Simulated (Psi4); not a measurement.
# C2ClF3 (chlorotrifluoroethylene) at 5 levels

We compute a comparison of 5 runs (BHLYP/cc-pVDZ, CAM-B3LYP/cc-pVDZ, M06-2X/cc-pVDZ, wB97M-V/cc-pVDZ, wB97X/cc-pVDZ) of C2ClF3 (chlorotrifluoroethylene). 

The calculation is run with Psi4 1.11.

### Step 1. The system as given

C2ClF3 has 6 atoms, charge 0, and is taken as a singlet. As SMILES, `FC(F)=C(F)Cl`. One bond was lengthened or shortened from a relaxed shape.

Bond lengths: F1–C2 1.308 Å, C2–F3 1.307 Å, C2–C4 1.324 Å, C4–F5 1.523 Å, C4–Cl6 1.693 Å. Angles: F1–C2–F3 112.6°, F1–C2–C4 123.3°, F3–C2–C4 124.1°, C2–C4–F5 120.3°, C2–C4–Cl6 123.9°, F5–C4–Cl6 115.8°.

### Step 2. The energy at BHLYP/cc-pVDZ (run 1)

job.dat reads:

```
memory 2.2 GB

molecule mol {
  0 1
  F      0.585555    -1.677065     0.217926
  C     -0.254195    -0.680415     0.334596
  F     -1.340765    -1.013045     0.979776
  C     -0.020325     0.529085    -0.150994
  F      1.278540     0.821980    -0.890380
  Cl    -1.095955     1.828445    -0.008674
  units angstrom
  symmetry c1
}

set globals {
  basis cc-pVDZ
  reference rks
  puream true
  e_convergence 1e-09
  d_convergence 1e-08
  scf_type pk
  dft_radial_points 99
  dft_spherical_points 590
}

E, wfn = energy('bhhlyp', return_wfn=True)
oeprop(wfn, 'MAYER_INDICES', 'WIBERG_LOWDIN_INDICES', 'QUADRUPOLE')
print_variables()
```

The run is started by

```sh
$ psi4 -n 1 job.dat job.out
```

job.out:

```text
[...]
  Running in c1 symmetry.
[...]
  Nuclear repulsion =  288.950452344180235
[...]
  Multiplicity = 1
[...]
  Nalpha       = 28
  Nbeta        = 28
[...]
    Number of basis functions: 88
[...]
   @RKS iter   1:  -835.67483432350696   -3.33897e-01   4.11579e-03 ADIIS/DIIS
[...]
   @RKS iter  12:  -835.72195407536060   -3.18323e-12   9.18767e-09 DIIS
[...]
    Orbital Energies [Eh]
    ---------------------
    Doubly Occupied:
       1A   -102.859357     2A    -25.398645     3A    -25.390662
       4A    -25.339314     5A    -10.813547     6A    -10.761955
       7A     -9.937034     8A     -7.588569     9A     -7.580441
      10A     -7.580081    11A     -1.494430    12A     -1.432633
      13A     -1.343965    14A     -1.041395    15A     -0.909040
      16A     -0.763062    17A     -0.706990    18A     -0.658698
      19A     -0.651203    20A     -0.576806    21A     -0.576077
      22A     -0.571179    23A     -0.548692    24A     -0.538414
      25A     -0.499697    26A     -0.454962    27A     -0.423720
      28A     -0.328444
[...]
  @RKS Final Energy:  -835.72195407536060
   => Energetics <=
    Nuclear Repulsion Energy =            288.9504523441802348
    One-Electron Energy =               -1729.7742828383768483
    Two-Electron Energy =                 641.3899845865961424
    DFT Exchange-Correlation Energy =     -36.2881081677602211
    Empirical Dispersion Energy =           0.0000000000000000
    VV10 Nonlocal Energy =                  0.0000000000000000
    Total Energy =                       -835.7219540753605997
[...]
 Multipole Moments:
 ------------------------------------------------------------------------------------
     Multipole            Electronic (a.u.)      Nuclear  (a.u.)        Total (a.u.)
 ------------------------------------------------------------------------------------
 L = 1.  Multiply by 2.5417464519 to convert [e a0] to [Debye]
 Dipole X            :          0.0530041           -0.5135108           -0.4605067
 Dipole Y            :         -1.0035891            0.9486434           -0.0549456
 Dipole Z            :          0.2792686           -0.0320281            0.2472406
 Magnitude           :                                                    0.5255601
 L = 2.  Multiply by 1.3450342976 to convert [e a0^2] to [Debye ang]
 Quadrupole XX       :       -209.6171470          180.1926269          -29.4245200
 Quadrupole XY       :         58.1602386          -59.0510295           -0.8907909
[...]
```

It took 19 s on 1 thread of Intel Xeon Platinum 8259CL at 2.50GHz (Skylake/Cascade Lake), shared host; peak memory 1.1 GiB.

### Step 3. Energy and forces at CAM-B3LYP/cc-pVDZ (run 2)

c2clf3.xyz reads:

```xyz
6
C2ClF3
F      0.585555    -1.677065     0.217926
C     -0.254195    -0.680415     0.334596
F     -1.340765    -1.013045     0.979776
C     -0.020325     0.529085    -0.150994
F      1.278540     0.821980    -0.890380
Cl    -1.095955     1.828445    -0.008674
```

c2clf3.py reads:

```python
import psi4

psi4.set_memory(2200000000)
psi4.set_num_threads(1)
psi4.core.set_output_file('run.log', False)

with open('c2clf3.xyz') as f:
    atoms = ''.join(f.readlines()[2:])
mol = psi4.geometry('0 1\n' + atoms + 'symmetry c1\nno_reorient\nno_com')

options = {'basis': 'cc-pVDZ', 'reference': 'rks', 'puream': True, 'e_convergence': 1e-09, 'd_convergence': 1e-08, 'scf_type': 'pk', 'dft_radial_points': 99, 'dft_spherical_points': 590}
psi4.set_options(options)

e, wfn = psi4.gradient('cam-b3lyp', return_wfn=True)
psi4.oeprop(wfn, 'MULLIKEN_CHARGES', 'WIBERG_LOWDIN_INDICES', 'LOWDIN_CHARGES', title='CAM-B3LYP')
print('gradient / Eh bohr^-1')
print(e.np.round(6))
print(f'energy = {wfn.energy():.10f} Eh')
```

The run is started by

```sh
$ python c2clf3.py
```

run.log:

```text
[...]
  Running in c1 symmetry.
[...]
  Nuclear repulsion =  288.950452344180349
[...]
  Multiplicity = 1
[...]
  Nalpha       = 28
  Nbeta        = 28
[...]
    Number of basis functions: 88
[...]
   @RKS iter   1:  -835.73738810154759   -3.04452e-01   4.21982e-03 DIIS/ADIIS
[...]
   @RKS iter  13:  -835.78636857342497   -1.13687e-13   4.48211e-09 DIIS
[...]
  @RKS Final Energy:  -835.78636857342497
   => Energetics <=
    Nuclear Repulsion Energy =            288.9504523441803485
    One-Electron Energy =               -1729.8364684517180194
    Two-Electron Energy =                 658.0125417143395907
    DFT Exchange-Correlation Energy =     -52.9128941802269068
    Empirical Dispersion Energy =           0.0000000000000000
    VV10 Nonlocal Energy =                  0.0000000000000000
    Total Energy =                       -835.7863685734249657
[...]
 Multipole Moments:
 ------------------------------------------------------------------------------------
     Multipole            Electronic (a.u.)      Nuclear  (a.u.)        Total (a.u.)
 ------------------------------------------------------------------------------------
 L = 1.  Multiply by 2.5417464519 to convert [e a0] to [Debye]
 Dipole X            :         28.9960722          -29.4199839           -0.4239117
 Dipole Y            :        -25.3354581           25.2513047           -0.0841533
 Dipole Z            :         -6.7920588            7.0298795            0.2378206
 Magnitude           :                                                    0.4932967
[...]
  -Total Gradient:
     Atom            X                  Y                   Z
    ------   -----------------  -----------------  -----------------
       1       -0.000549682410     0.002119478420    -0.000374135622
       2       -0.012911172912     0.001070814492     0.006140440472
       3        0.002634978533    -0.000926799539    -0.001037826993
       4       -0.065105365097    -0.019022221938     0.038389024453
       5        0.078791121182     0.020157210712    -0.045581520453
       6       -0.002880621829    -0.003383213684     0.002469753244
[...]
```

On the terminal:

```text
gradient / Eh bohr^-1
[[-0.00055   0.002119 -0.000374]
 [-0.012911  0.001071  0.00614 ]
 [ 0.002635 -0.000927 -0.001038]
 [-0.065105 -0.019022  0.038389]
 [ 0.078791  0.020157 -0.045582]
 [-0.002881 -0.003383  0.00247 ]]
energy = -835.7863685734 Eh
```

It took 80 s on 1 thread of Intel Xeon Platinum 8259CL at 2.50GHz (Skylake/Cascade Lake), shared host; peak memory 1.2 GiB.

Runs 3 to 4 aren't shown in full; the table further down has their settings and results.

### Step 4. The energy at wB97X/cc-pVDZ (run 5)

job.py reads:

```python
import psi4

psi4.set_memory(2200000000)
psi4.set_num_threads(1)
psi4.set_output_file('c2clf3.out', False)

mol = psi4.geometry("""
F      0.585555    -1.677065     0.217926
C     -0.254195    -0.680415     0.334596
F     -1.340765    -1.013045     0.979776
C     -0.020325     0.529085    -0.150994
F      1.278540     0.821980    -0.890380
Cl    -1.095955     1.828445    -0.008674
symmetry c1
""")

options = {'basis': 'cc-pVDZ', 'puream': True, 'e_convergence': 1e-09, 'd_convergence': 1e-08, 'scf_type': 'pk', 'dft_radial_points': 99, 'dft_spherical_points': 590}
psi4.set_options(options)

e_tot = psi4.energy('WB97X', molecule=mol)
print(f'WB97X energy: {e_tot:.10f} Eh')
```

The run is started by

```sh
$ python job.py
```

c2clf3.out:

```text
[...]
  Running in c1 symmetry.
[...]
  Nuclear repulsion =  288.950452344180235
[...]
  Multiplicity = 1
[...]
  Nalpha       = 28
  Nbeta        = 28
[...]
    Number of basis functions: 88
[...]
   @RKS iter   1:  -835.73879018821071   -3.90526e-01   4.46773e-03 DIIS/ADIIS
[...]
   @RKS iter  13:  -835.79583786961678   -9.09495e-13   3.05382e-09 DIIS
[...]
    Orbital Energies [Eh]
    ---------------------
    Doubly Occupied:
       1A   -101.560379     2A    -24.834952     3A    -24.827619
       4A    -24.775153     5A    -10.477338     6A    -10.429877
       7A     -9.597689     8A     -7.360394     9A     -7.348848
      10A     -7.348342    11A     -1.455989    12A     -1.394059
      13A     -1.307581    14A     -1.052322    15A     -0.921302
      16A     -0.779898    17A     -0.727641    18A     -0.677943
      19A     -0.677687    20A     -0.606465    21A     -0.587656
      22A     -0.587646    23A     -0.563991    24A     -0.557706
      25A     -0.515525    26A     -0.488849    27A     -0.463136
      28A     -0.366888
[...]
  @RKS Final Energy:  -835.79583786961678
   => Energetics <=
    Nuclear Repulsion Energy =            288.9504523441802348
    One-Electron Energy =               -1729.7160668423002789
    Two-Electron Energy =                 657.0133638215054361
    DFT Exchange-Correlation Energy =     -52.0435871930020468
    Empirical Dispersion Energy =           0.0000000000000000
    VV10 Nonlocal Energy =                  0.0000000000000000
    Total Energy =                       -835.7958378696167756
[...]
 Multipole Moments:
 ------------------------------------------------------------------------------------
     Multipole            Electronic (a.u.)      Nuclear  (a.u.)        Total (a.u.)
 ------------------------------------------------------------------------------------
 L = 1.  Multiply by 2.5417464519 to convert [e a0] to [Debye]
 Dipole X            :          0.0941277           -0.5135108           -0.4193831
 Dipole Y            :         -1.0623482            0.9486434           -0.1137048
 Dipole Z            :          0.2765883           -0.0320281            0.2445602
 Magnitude           :                                                    0.4986187
[...]
```

Standard output:

```text
WB97X energy: -835.7958378696 Eh
```

Run time: 31 s. Hardware: 1 thread of Intel Xeon Platinum 8259CL at 2.50GHz (Skylake/Cascade Lake), shared host; peak memory 1.2 GiB.

### Step 5. All runs side by side

```
run              level      task  energy (Eh)  dipole moment (D)  HOMO energy (eV)  LUMO energy (eV)  wall time
  1      BHLYP/cc-pVDZ    energy  -835.721954               1.34             -8.94              1.25       19 s
  2  CAM-B3LYP/cc-pVDZ  gradient  -835.786369               1.25             -8.94              1.25       80 s
  3     M06-2X/cc-pVDZ  gradient  -835.744235               1.28             -8.95              1.12       71 s
  4    wB97M-V/cc-pVDZ    energy  -835.773509               1.27             -9.81              2.37    2.6 min
  5      wB97X/cc-pVDZ    energy  -835.795838               1.27             -9.98              2.34       31 s
```

### Step 6. What came out

| quantity | value |
| --- | --- |
| run 5: total energy | -835.79584 Eh |
| run 5: dipole moment | 1.27 D |
| run 5: HOMO energy | -9.98 eV |
| run 5: LUMO energy | 2.34 eV |
| run 5: HOMO–LUMO gap | 12.32 eV |

In words: The dipole moment (its size) runs from 1.25 D (CAM-B3LYP/cc-pVDZ) to 1.34 D (BHLYP/cc-pVDZ). The HOMO–LUMO gap runs from 10.07 eV (M06-2X/cc-pVDZ) to 12.32 eV (wB97X/cc-pVDZ). Totals of different functionals can't be ranked against each other. All runs together took 5.9 min, the longest 2.6 min.
